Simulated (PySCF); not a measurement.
Molecule: SMILES CCCCS, C4H10S.

Geometry:
```
atom   x (Å)   y (Å)   z (Å)
  C1  -2.060   0.671   0.467
  C2  -0.928   0.041  -0.328
  C3   0.367  -0.079   0.466
  C4   1.497  -0.705  -0.332
  S5   3.038  -0.952   0.602
  H6  -2.290   0.082   1.370
  H7  -2.983   0.743  -0.127
  H8  -1.798   1.689   0.798
  H9  -0.742   0.633  -1.242
 H10  -1.233  -0.961  -0.677
 H11   0.679   0.923   0.814
 H12   0.199  -0.676   1.379
 H13   1.710  -0.124  -1.244
 H14   1.218  -1.718  -0.666
 H15   3.295   0.356   0.824
```

Geometry PBE0-D3(BJ)/def2-SVP throughout; GIAO in PySCF 2.14.0 with density-fitted response routines, gas phase, one conformer, non-relativistic; equivalent atoms averaged; basis pcSseg-1.

Question: How do the absolute shieldings σ depend on the functional? (a selection of nuclei; ppm; last column core-seconds on shared hosts with different chips, so compare them loosely; the GGAs took longer than the global hybrids here, which isn't the general rule, and the cause wasn't traced)

Answer: 
| functional | kind | C3 | C4 | C1 | S5 | H13/H14 | H15 | H11/H12 | H6/H7/H8 | H9/H10 | core-s |
| --- | --- | --- | --- | --- | --- | --- | --- | --- | --- | --- | --- |
| HF | Hartree–Fock | 152.6 | 164.2 | 174.9 | 615.0 | 29.75 | 30.16 | 30.56 | 30.65 | 30.71 | 11 |
| LDA | LDA | 133.8 | 148.0 | 165.5 | 547.5 | 28.54 | 29.25 | 29.50 | 29.84 | 29.61 | 32 |
| PBE | GGA | 134.1 | 147.0 | 163.2 | 547.7 | 28.96 | 29.86 | 29.89 | 30.19 | 29.99 | 42 |
| BLYP | GGA | 127.3 | 140.4 | 157.7 | 520.6 | 29.11 | 30.18 | 30.02 | 30.32 | 30.13 | 44 |
| BP86 | GGA | 134.1 | 146.7 | 162.9 | 546.2 | 29.03 | 29.92 | 29.95 | 30.25 | 30.07 | 43 |
| OPBE | GGA | 143.5 | 153.6 | 168.4 | 574.9 | 29.02 | 29.84 | 29.94 | 30.24 | 30.05 | 42 |
| KT2 | GGA | 137.5 | 151.1 | 166.5 | 572.0 | 28.93 | 29.81 | 29.90 | 30.16 | 29.99 | 41 |
| KT3 | GGA | 137.7 | 149.5 | 164.9 | 564.3 | 29.10 | 30.08 | 30.03 | 30.30 | 30.12 | 44 |
| B97-D | GGA | 134.0 | 145.5 | 161.7 | 542.8 | 29.15 | 30.12 | 30.07 | 30.37 | 30.19 | 39 |
| B3LYP | global hybrid | 133.8 | 146.4 | 162.2 | 543.9 | 29.22 | 30.10 | 30.10 | 30.36 | 30.22 | 24 |
| PBE0 | global hybrid | 141.5 | 153.6 | 168.1 | 574.4 | 29.13 | 29.81 | 30.03 | 30.26 | 30.15 | 15 |
| mPW1PW91 | global hybrid | 140.9 | 152.6 | 167.1 | 569.5 | 29.19 | 29.90 | 30.08 | 30.32 | 30.20 | 24 |
| WP04 | global hybrid | 129.9 | 137.9 | 154.6 | 509.8 | 29.49 | 30.53 | 30.32 | 30.60 | 30.48 | 12 |
| B97-2 | global hybrid | 141.1 | 152.3 | 166.9 | 570.1 | 29.23 | 29.98 | 30.12 | 30.36 | 30.24 | 12 |
| BHandHLYP | global hybrid | 141.5 | 153.6 | 167.5 | 572.0 | 29.38 | 30.05 | 30.23 | 30.42 | 30.36 | 12 |
| CAM-B3LYP | range-separated hybrid | 138.8 | 151.8 | 166.3 | 557.8 | 29.25 | 29.95 | 30.08 | 30.31 | 30.21 | 16 |
| wB97X-D | range-separated hybrid | 142.5 | 154.7 | 168.2 | 571.6 | 29.32 | 29.93 | 30.17 | 30.38 | 30.30 | 16 |
| LC-wPBE | range-separated hybrid | 149.6 | 161.5 | 173.3 | 587.9 | 29.37 | 29.81 | 30.16 | 30.36 | 30.29 | 20 |

Question: Which nucleus among those listed moves most, in ppm?

Answer: S5 (thiol sulfur): from 509.8 ppm with WP04 to 615.0 ppm with HF. The smallest spread is 0.81 ppm, at H6/H7/H8. Proton shifts span only some 12 ppm, so a few tenths of a ppm matter as much there as several ppm in carbon.

Hardware for the timed runs behind this: one thread of Arm Neoverse V1 or Arm Neoverse V2 (where recorded). Some machines were shared with other jobs.
